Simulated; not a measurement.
# Bulk modulus of cubic ReO₃ at several levels of theory

No measured value is used here.

```csv
level (code),value (GPa),cell (Å³/atom)
LDA,274,12.91
PBE,242,13.45
PBEsol,259,13.15
PBE-D3(BJ),247,13.34
r²SCAN,265,13.14
B3LYP (VWN-RPA form),261,13.27
HSE06,281,12.95
PBE0-D3(BJ),288,12.85
Hartree–Fock,344,12.53
```

The crystal itself was run without spin with LDA, PBE, PBEsol, PBE-D3(BJ), r²SCAN, B3LYP (VWN-RPA form), HSE06, PBE0-D3(BJ), Hartree–Fock; a magnetic state was not tried in these runs. Density-functional levels without +SOC have no spin–orbit coupling. B3LYP (VWN-RPA form), HSE06, PBE0-D3(BJ), Hartree–Fock: the run has no spin polarisation, so it can have missed a magnetic state. Each level is taken at its own relaxed cell. Cutoffs and k meshes differ between the levels. The program's density-functional and Hartree–Fock values are scalar-relativistic unless marked +SOC, with PAW data made under PBE.

The program is a quantum-chemistry and plane-wave code.
